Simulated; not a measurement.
A set of cells, compared by their volume per atom.

Cell A: Si (Cmcm), 12 atoms in the cell; this is a structure built by hand that this text hasn't matched to a measured one, k-point mesh 10×10×4 on the run's own vectors.
```xyz
12
Lattice="-3.8519 0.0000 0.0000 1.9259 -5.3761 0.0000 0.0000 0.0000 12.7497" Properties=species:S:1:pos:R:3 pbc="T T T"
Si    -1.9259    -2.7654     7.0721
Si     0.0000    -2.6107     0.6973
Si    -1.9259    -2.7654    12.0524
Si     0.0000    -2.6107     5.6776
Si     0.0000    -4.6095     4.3702
Si    -1.9259    -0.7667    10.7450
Si     0.0000    -4.6095     2.0047
Si    -1.9259    -0.7667     8.3795
Si    -1.9259    -5.0692     7.5288
Si     0.0000    -0.3070     1.1539
Si    -1.9259    -5.0692    11.5957
Si     0.0000    -0.3070     5.2209
```

Cell B: Si (Fd-3m), 34 atoms in the cell, k-point mesh 4×4×4 on the run's own vectors.
```
CELL_PARAMETERS angstrom
      0.00000     7.37223     7.37223
      7.37223     0.00000     7.37223
      7.37223     7.37223     0.00000
ATOMIC_POSITIONS crystal
  Si 0.75000 0.75000 0.75000
  Si 0.50000 0.50000 0.50000
  Si 0.84205 0.84205 0.84205
  Si 0.40795 0.40795 0.40795
  Si 0.47384 0.84205 0.84205
  Si 0.40795 0.40795 0.77616
  Si 0.84205 0.47384 0.84205
  Si 0.77616 0.40795 0.40795
  Si 0.84205 0.84205 0.47384
  Si 0.40795 0.77616 0.40795
  Si 0.99545 0.61953 0.38957
  Si 0.38957 0.99545 0.61953
  Si 0.61953 0.38957 0.99545
  Si 0.25455 0.86043 0.63047
  Si 0.86043 0.63047 0.25455
  Si 0.63047 0.25455 0.86043
  Si 0.61953 0.99545 0.99545
  Si 0.99545 0.38957 0.99545
  Si 0.38957 0.61953 0.99545
  Si 0.25455 0.63047 0.86043
  Si 0.25455 0.25455 0.63047
  Si 0.25455 0.86043 0.25455
  Si 0.99545 0.38957 0.61953
  Si 0.99545 0.61953 0.99545
  Si 0.99545 0.99545 0.38957
  Si 0.63047 0.25455 0.25455
  Si 0.25455 0.25455 0.86043
  Si 0.86043 0.25455 0.63047
  Si 0.38957 0.99545 0.99545
  Si 0.61953 0.99545 0.38957
  Si 0.99545 0.99545 0.61953
  Si 0.86043 0.25455 0.25455
  Si 0.63047 0.86043 0.25455
  Si 0.25455 0.63047 0.25455
```

Plane-wave PAW calculations with the program, its default PAW set. Each column's cells are at rest at that level. Cells are local rest points, mostly with their start's symmetry. Larger cells are relaxed from a start prepared with the learned potential CHGNet, on a coarser mesh till forces fall under 0.03 eV/Å, which some starts already meet. The meshes named are those of the closing points.

Values (Å³):

```json
[
 {"system": "A", "PBE": "22.00", "r2SCAN (own geometry)": "21.70"},
 {"system": "B", "PBE": "23.57", "r2SCAN (own geometry)": "23.28"}
]
```

With PBE the value of B exceeds that of A by 1.57 Å³. With r2SCAN (own geometry) the value of B exceeds that of A by 1.58 Å³.
